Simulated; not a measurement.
System: fcc Pt. Method: HSE06 (plane waves, PAW).

Slab and bulk are held at their r²SCAN geometries, without further relaxation under HSE06. An unreconstructed slab of the (111) face has 6 atoms, two equal faces of 6.728 Å² each and an energy of -75149.4093 eV. A bulk cell of 3 atoms with the same orientation and in-plane k mesh has -37575.3870 eV. Energies are extrapolated to zero smearing.

Run with plane-wave cutoff 500 eV, 12×12×1 k mesh (along the axes of the cell as run), Fermi–Dirac smearing 0.1 eV, scalar-relativistic PAW data made under PBE.

Worked out: γ = (E_slab − N E_bulk per atom)/2A = [-75149.4093 − 6 × (-37575.3870/3)]/(2 × 6.728) = 0.1014 eV/Å². With 16.022 J/m² per eV/Å² this is 1.62 J/m², or 0.68 eV per surface cell and face.

Note: exact exchange on metals is sensitive to the k mesh and can open a false gap; the run warned that its exchange threshold was loose for the stress.
